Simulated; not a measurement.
Diatomic LiH, closed-shell singlet (the spin of the measured ground state).

```csv
level,bond energy D_e (kcal/mol),minus measured
SVWN5/def2-TZVPP,60.31,2.67
PBE/def2-TZVPP,52.95,-4.69
r2SCAN/def2-TZVPP,54.94,-2.70
B3LYP/def2-TZVPP,58.03,0.39
CAM-B3LYP/def2-TZVPP,58.60,0.96
wB97M-V/def2-TZVPP,60.30,2.66
B2PLYP/def2-TZVPP,56.05,-1.59
CCSD/aug-cc-pVTZ,56.88,-0.76
CCSD/def2-TZVPP,55.53,-2.11
CCSD/def2-QZVPP,57.38,-0.26
CCSD/aug-cc-pV5Z,57.55,-0.09
CCSD(T)/def2-TZVPP,55.58,-2.06
CCSD(T)/def2-QZVPP,57.43,-0.21
"CCSD(T)/CBS(aug-cc-pVQZ, aug-cc-pV5Z)",57.67,0.03
```

Measured: 57.64 kcal/mol (measured D0 [from 0 K enthalpies of formation in NIST CCCBDB] plus the zero-point energy at CCSD(T)/CBS(aug-cc-pVQZ, aug-cc-pV5Z); spin–orbit terms not removed).

The rows run from 52.95 (PBE/def2-TZVPP) to 60.31 kcal/mol (SVWN5/def2-TZVPP). The 7 functionals in def2-TZVPP without D3 or D4 span 7.36, from PBE to SVWN5.

D_e counts from the fitted minimum to each atom's lowest state at the same level, without counterpoise. The singlet is restricted.

Correlated levels freeze the inner cores; with def2 sets outer-core shells near the valence are correlated too. CBS: X⁻³ extrapolation of the correlation energy, Hartree–Fock from the larger set.

Codes used: unnamed code.
